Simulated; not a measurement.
Input file:

```yaml
crystal:
  periodic: [false, false, false]
  atoms:
    - {symbol: N, position_ang: [-1.108717, -0.017258, -0.026862]}
    - {symbol: H, position_ang: [-1.405997, 0.950575, -0.026861]}
    - {symbol: H, position_ang: [-1.405996, -0.419557, 0.853398]}
    - {symbol: H, position_ang: [-0.166717, -0.017258, -0.026862]}
    - {symbol: O, position_ang: [1.158283, -0.017257, -0.026862]}
basis:
  gaussian: {orbitals: 6-31G}
magnetization: {spin_polarized: true, initial_magnetization: 2}
correlation: {method: ccsdt, electrons: outside_noble_gas}
```

```sh
$ dft run in.yaml --threads 1 --pin off --events-out ev --progress --plain --max-ram 2393MiB
```

Output:

```
498 factors; integrals over basis functions are off by at most 6.6e-8 eV
mean field evaluation 1: about -3559.2706 eV, gradient 1.6e1 eV
mean field evaluation 2: about -3559.2718 eV, gradient 1.6e1 eV
mean field evaluation 4: about -3561.4586 eV, gradient 3.3e0 eV
mean field evaluation 8: about -3561.7056 eV, gradient 1.2e-1 eV
mean field evaluation 16: about -3561.4542 eV, gradient 3.3e0 eV
mean field evaluation 32: about -3561.7065 eV, gradient 3.1e-6 eV
mean field evaluation 64: about -3561.6493 eV, gradient 1.6e-1 eV
mean field evaluation 96: about -3561.6440 eV, gradient 4.4e-3 eV
mean field evaluation 128: about -3561.6440 eV, gradient 5.8e-2 eV
mean field evaluation 160: about -3561.2126 eV, gradient 1.6e-1 eV
...
cycle   9  -5.29455240 eV  change   -2.5e-4 eV  update   3.6e-4
cycle  10  -5.29438717 eV  change    1.7e-4 eV  update   1.6e-4
cycle  11  -5.29444908 eV  change   -6.2e-5 eV  update   1.0e-4
cycle  12  -5.29451326 eV  change   -6.4e-5 eV  update   6.2e-5
cycle  13  -5.29452253 eV  change   -9.3e-6 eV  update   4.5e-5
cycle  14  -5.29455221 eV  change   -3.0e-5 eV  update   2.5e-5
cycle  15  -5.29453909 eV  change    1.3e-5 eV  update   1.1e-5
cycle  16  -5.29453474 eV  change    4.3e-6 eV  update   4.9e-6
cycle  17  -5.29453319 eV  change    1.6e-6 eV  update   2.0e-6
cycle  18  -5.29453227 eV  change    9.2e-7 eV  update   1.2e-6
Total energy: -3567.00103509 eV, -131.0848702392 hartree
```

Ran on 1 thread of Arm Neoverse V2, shared host: 3.4 s wall, 0.15 GiB peak host memory.
